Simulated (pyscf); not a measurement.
Thermochemistry of product channels of HO–Si(OH)(OH)–O–C•(F)–F on the doublet surface, in eV, from ωB97M-D3(BJ)/def2-TZVP energies (ideal gas, 1 atm, RRHO with modes under 100 cm⁻¹ raised to 100, one conformer, R ln 2 for chiral ones without a mode under 150 cm⁻¹). Structures and frequencies: ωB97X-D3(BJ)/def2-SVP in PySCF.

| products | ΔE | ΔH(298 K) | ΔG(298 K) | ΔG(1200 K) |
|---|---|---|---|---|
| HO–Si(OH)(OH)–O–C:–F [singlet] + F atom (F•) | (withheld) | +3.48 | +3.09 | +1.86 |
| O=C•–F + HO–Si(OH)(OH)–F | -0.26 | -0.35 | -0.89 | -2.46 |

Fill in the missing entries.


- HO–Si(OH)(OH)–O–C:–F [singlet] + F atom (F•), ΔE: +3.57

These are energies of the channels, which say nothing of barriers. Left out: orbital degeneracy and the spin-orbit lowering of F.
